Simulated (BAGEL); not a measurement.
# C4H11N (diethylamine) at B3LYP/6-31G(d) (density fitting with cc-pvqz-jkfit, spherical functions)

Aim: the energy change on altering one bond length of C4H11N (diethylamine) at B3LYP/6-31G* (density fitting with cc-pvqz-jkfit, spherical functions), from 2 runs. 

Program for the calculation: BAGEL 1.2.2.

2 further runs of the same task are left out: 2 set aside as unsound or not needed.

## (1) The system as given

The species is C4H11N (16 atoms), meant as a singlet with charge 0. As SMILES, `CCNCC`. The coordinates come from a PBE0-D4/def2-TZVP relaxation. This is one conformer, not always the lowest.

Bond lengths: C1–C2 1.524 Å, C2–N3 1.449 Å, N3–C4 1.448 Å, C4–C5 1.514 Å, C1–H6 1.093 Å, C1–H7 1.092 Å, C1–H8 1.094 Å, C2–H9 1.096 Å, C2–H10 1.095 Å, N3–H11 1.014 Å, C4–H12 1.096 Å, C4–H13 1.103 Å, C5–H14 1.092 Å, C5–H15 1.092 Å, C5–H16 1.094 Å. Some angles: C1–C2–N3 116.5°, C2–N3–C4 115.4°, N3–C4–C5 110.7°, C1–C2–H9 109.5°, C1–C2–H10 109.2°, N3–C2–H9 107.5°, N3–C2–H10 107.6°, C2–C1–H6 110.7°, C2–C1–H7 111.9°, C2–C1–H8 110.9°.

## (2) The energy at B3LYP/6-31G(d) (density fitting with cc-pvqz-jkfit, spherical functions)

Input file input.json:

```json
{ "bagel": [

{
  "title": "molecule",
  "basis": "6-31gs.json",
  "df_basis": "cc-pvqz-jkfit",
  "angstrom": true,
  "geometry": [
    { "atom": "C", "xyz": [   -1.712740,   -0.492820,   -1.206840 ] },
    { "atom": "C", "xyz": [   -0.604440,   -1.273510,   -0.509700 ] },
    { "atom": "N", "xyz": [    0.101250,   -0.585120,    0.552340 ] },
    { "atom": "C", "xyz": [    0.853390,    0.582430,    0.142670 ] },
    { "atom": "C", "xyz": [    1.608300,    1.172020,    1.315590 ] },
    { "atom": "H", "xyz": [   -2.204300,   -1.110860,   -1.962930 ] },
    { "atom": "H", "xyz": [   -1.330400,    0.399090,   -1.708010 ] },
    { "atom": "H", "xyz": [   -2.475540,   -0.174780,   -0.489710 ] },
    { "atom": "H", "xyz": [    0.140650,   -1.589020,   -1.248970 ] },
    { "atom": "H", "xyz": [   -1.021550,   -2.193680,   -0.088140 ] },
    { "atom": "H", "xyz": [   -0.543140,   -0.336010,    1.294140 ] },
    { "atom": "H", "xyz": [    1.562990,    0.261850,   -0.629140 ] },
    { "atom": "H", "xyz": [    0.231330,    1.368130,   -0.318190 ] },
    { "atom": "H", "xyz": [    2.272190,    0.426980,    1.758390 ] },
    { "atom": "H", "xyz": [    2.203880,    2.033190,    1.004770 ] },
    { "atom": "H", "xyz": [    0.918100,    1.512110,    2.093740 ] }
  ]
},
{
  "title": "ks",
  "xc_func": "b3lyp"
},
{
  "title": "print",
  "file": "orbitals.molden",
  "orbitals": true
}

]}
```

The basis set 6-31G* is read from a file made from the Basis Set Exchange's data (not shown).

The run is started by

```console
$ BAGEL_NUM_THREADS=1 BAGEL input.json > input.out
```

Output:

```text
* using 1 threads per process

  ===============================================================
  ===============================================================

  *** Geometry ***

  { "atom" : "C", "xyz" : [     -3.236610,     -0.931295,     -2.280597 ] },
  { "atom" : "C", "xyz" : [     -1.142226,     -2.406585,     -0.963193 ] },
  { "atom" : "N", "xyz" : [      0.191335,     -1.105717,      1.043771 ] },
  { "atom" : "C", "xyz" : [      1.612673,      1.100633,      0.269607 ] },
  { "atom" : "C", "xyz" : [      3.039247,      2.214797,      2.486105 ] },
  { "atom" : "H", "xyz" : [     -4.165523,     -2.099221,     -3.709400 ] },
  { "atom" : "H", "xyz" : [     -2.514092,      0.754171,     -3.227671 ] },
  { "atom" : "H", "xyz" : [     -4.678093,     -0.330286,     -0.925418 ] },
  { "atom" : "H", "xyz" : [      0.265790,     -3.002813,     -2.360211 ] },
  { "atom" : "H", "xyz" : [     -1.930450,     -4.145454,     -0.166560 ] },
  { "atom" : "H", "xyz" : [     -1.026386,     -0.634967,      2.445570 ] },
  { "atom" : "H", "xyz" : [      2.953623,      0.494825,     -1.188902 ] },
  { "atom" : "H", "xyz" : [      0.437150,      2.585391,     -0.601292 ] },
  { "atom" : "H", "xyz" : [      4.293817,      0.806875,      3.322876 ] },
  { "atom" : "H", "xyz" : [      4.164730,      3.842172,      1.898740 ] },
  { "atom" : "H", "xyz" : [      1.734958,      2.857474,      3.956595 ] },

  Number of auxiliary basis functions:     1091

  Since a DF basis is specified, we compute 2- and 3-index integrals:
    o Being stored without compression. Storage requirement is 0.074 GB

  Number of basis functions:       92
  Number of electrons      :       42

    * METHOD: MOLECULE                             1.74

  *** Kohn-Sham DFT ***

    * Removing 32702 points whose weight is below 1.00e-10
    * Grid points: 205794

  === Nuclear Repulsion ===
   191.2330948463

       - DIIS with orbital gradients will be used.

  === KS iteration (b3lyp / 6-31gs.json) ===
      0       -165.35699747          0.16468363           0.90
      1       -137.25796983          0.15324025           0.89
      2       -140.21475831          0.25744711           0.88
      3       -184.83294272          0.14928246           0.90
      4       -199.43528591          0.08556419           0.89
      5       -207.48668721          0.09386497           0.90
      6       -213.29336140          0.02827577           0.89
      7       -213.71049787          0.01118898           0.89
      8       -213.76869223          0.00561978           0.90
      9       -213.78830889          0.00158845           0.89
     10       -213.78959462          0.00073041           0.89
     11       -213.78985657          0.00024633           0.88
     12       -213.78988402          0.00012568           0.88
     13       -213.78989371          0.00001071           0.89
     14       -213.78989373          0.00000783           0.90
     15       -213.78989376          0.00000303           0.90
     16       -213.78989377          0.00000092           0.90
     17       -213.78989377          0.00000051           0.91
     18       -213.78989377          0.00000015           0.90
     19       -213.78989377          0.00000008           0.90
     20       -213.78989377          0.00000002           0.90
     21       -213.78989377          0.00000001           0.89
    * SCF iteration converged.

    * Permanent dipole moment:
           (    0.268536,    -0.223757,     0.080288) a.u.

    * METHOD: KS                                  21.60

    * METHOD: PRINT                                0.02

  ===============================================================
```

It took 24 s on 1 thread of Arm Neoverse V1, shared host; peak memory 0.85 GiB.

## (3) The distorted shape at the same level

Input file calc.json:

```json
{ "bagel" : [

{
  "title" : "molecule",
  "basis" : "6-31gs.json",
  "df_basis" : "cc-pvqz-jkfit",
  "angstrom" : "true",
  "geometry" : [
    { "atom" : "C", "xyz" : [      -2.280395,      -0.236367,      -0.589420 ] },
    { "atom" : "C", "xyz" : [      -1.172095,      -1.017057,       0.107720 ] },
    { "atom" : "N", "xyz" : [      -0.466405,      -0.328667,       1.169760 ] },
    { "atom" : "C", "xyz" : [       0.285735,       0.838883,       0.760090 ] },
    { "atom" : "C", "xyz" : [       1.040645,       1.428473,       1.933010 ] },
    { "atom" : "H", "xyz" : [      -2.771955,      -0.854407,      -1.345510 ] },
    { "atom" : "H", "xyz" : [      -1.898055,       0.655543,      -1.090590 ] },
    { "atom" : "H", "xyz" : [      -3.043195,       0.081673,       0.127710 ] },
    { "atom" : "H", "xyz" : [      -0.427005,      -1.332567,      -0.631550 ] },
    { "atom" : "H", "xyz" : [      -1.589205,      -1.937227,       0.529280 ] },
    { "atom" : "H", "xyz" : [      -1.110795,      -0.079557,       1.911560 ] },
    { "atom" : "H", "xyz" : [       1.562990,       0.261850,      -0.629140 ] },
    { "atom" : "H", "xyz" : [      -0.336325,       1.624583,       0.299230 ] },
    { "atom" : "H", "xyz" : [       1.704535,       0.683433,       2.375810 ] },
    { "atom" : "H", "xyz" : [       1.636225,       2.289643,       1.622190 ] },
    { "atom" : "H", "xyz" : [       0.350445,       1.768563,       2.711160 ] }
  ]
},

{
  "title" : "ks",
  "xc_func" : "b3lyp"
},

{
  "title" : "print",
  "file" : "orbitals.molden",
  "orbitals" : "true"
}

]}
```

The basis set 6-31G* is read from a file made from the Basis Set Exchange's data (not shown).

The run is started by

```console
$ BAGEL_NUM_THREADS=1 BAGEL calc.json > calc.out
```

Output:

```text
* using 1 threads per process

  ===============================================================
  ===============================================================

  *** Geometry ***

  { "atom" : "C", "xyz" : [     -4.309322,     -0.446669,     -1.113842 ] },
  { "atom" : "C", "xyz" : [     -2.214939,     -1.921959,      0.203561 ] },
  { "atom" : "N", "xyz" : [     -0.881378,     -0.621091,      2.210526 ] },
  { "atom" : "C", "xyz" : [      0.539961,      1.585259,      1.436362 ] },
  { "atom" : "C", "xyz" : [      1.966534,      2.699423,      3.652859 ] },
  { "atom" : "H", "xyz" : [     -5.238236,     -1.614595,     -2.542645 ] },
  { "atom" : "H", "xyz" : [     -3.586804,      1.238797,     -2.060916 ] },
  { "atom" : "H", "xyz" : [     -5.750805,      0.154340,      0.241337 ] },
  { "atom" : "H", "xyz" : [     -0.806923,     -2.518187,     -1.193457 ] },
  { "atom" : "H", "xyz" : [     -3.003162,     -3.660828,      1.000194 ] },
  { "atom" : "H", "xyz" : [     -2.099098,     -0.150341,      3.612325 ] },
  { "atom" : "H", "xyz" : [      2.953623,      0.494825,     -1.188902 ] },
  { "atom" : "H", "xyz" : [     -0.635562,      3.070017,      0.565463 ] },
  { "atom" : "H", "xyz" : [      3.221104,      1.291501,      4.489630 ] },
  { "atom" : "H", "xyz" : [      3.092017,      4.326798,      3.065495 ] },
  { "atom" : "H", "xyz" : [      0.662245,      3.342100,      5.123350 ] },

  Number of auxiliary basis functions:     1091

  Since a DF basis is specified, we compute 2- and 3-index integrals:
    o Being stored without compression. Storage requirement is 0.074 GB

  Number of basis functions:       92
  Number of electrons      :       42

    * METHOD: MOLECULE                             1.76

  *** Kohn-Sham DFT ***

    * Removing 31747 points whose weight is below 1.00e-10
    * Grid points: 206749

  === Nuclear Repulsion ===
   188.5173939155

       - DIIS with orbital gradients will be used.

  === KS iteration (b3lyp / 6-31gs.json) ===
      0       -167.57546970          0.15468467           0.90
      1       -133.86302661          0.14271457           0.89
      2       -145.01052311          0.22815792           0.89
      3       -185.64590242          0.13902885           0.88
      4       -197.81721225          0.09007193           0.88
      5       -209.00529514          0.09201417           0.88
      6       -213.15049224          0.02800730           0.89
      7       -213.58270726          0.01216483           0.89
      8       -213.65377318          0.00549511           0.90
      9       -213.67181703          0.00177253           0.90
     10       -213.67404574          0.00045061           0.90
     11       -213.67416410          0.00016238           0.90
     12       -213.67417836          0.00005960           0.90
     13       -213.67417999          0.00002660           0.90
     14       -213.67418044          0.00000334           0.90
     15       -213.67418044          0.00000202           0.89
     16       -213.67418045          0.00000066           0.89
     17       -213.67418045          0.00000026           0.89
     18       -213.67418045          0.00000007           0.90
     19       -213.67418045          0.00000004           0.90
     20       -213.67418045          0.00000001           0.90
    * SCF iteration converged.

    * Permanent dipole moment:
           (    0.680470,    -0.330405,    -0.371226) a.u.

    * METHOD: KS                                  20.69

    * METHOD: PRINT                                0.02

  ===============================================================
```

Wall time 23 s (1 thread of Arm Neoverse V1, shared host); peak memory 0.85 GiB.

## (4) Outcome

At B3LYP/6-31G* (density fitting with cc-pvqz-jkfit, spherical functions):

| quantity | value |
| --- | --- |
| first shape: total energy | -213.78989 Eh |
| first shape: dipole moment | 0.91 D |
| first shape: HOMO energy | -5.69 eV |
| first shape: LUMO energy | 2.40 eV |
| first shape: HOMO–LUMO gap | 8.09 eV |
| distorted shape: total energy | -213.67418 Eh |
| distorted shape: dipole moment | 2.14 D |
| distorted shape: HOMO energy | -5.96 eV |
| distorted shape: LUMO energy | -1.17 eV |
| distorted shape: HOMO–LUMO gap | 4.79 eV |
| energy change with the C4–H12 bond stretched from 1.096 to 1.973 Å | 3.149 eV |

**Reading.** With the C4–H12 bond stretched from 1.096 to 1.973 Å the energy rises by 3.15 eV (304 kJ/mol). The first shape isn't relaxed at this level, so the change isn't measured from a minimum. A restricted reference can't describe the breaking bond well at this length.
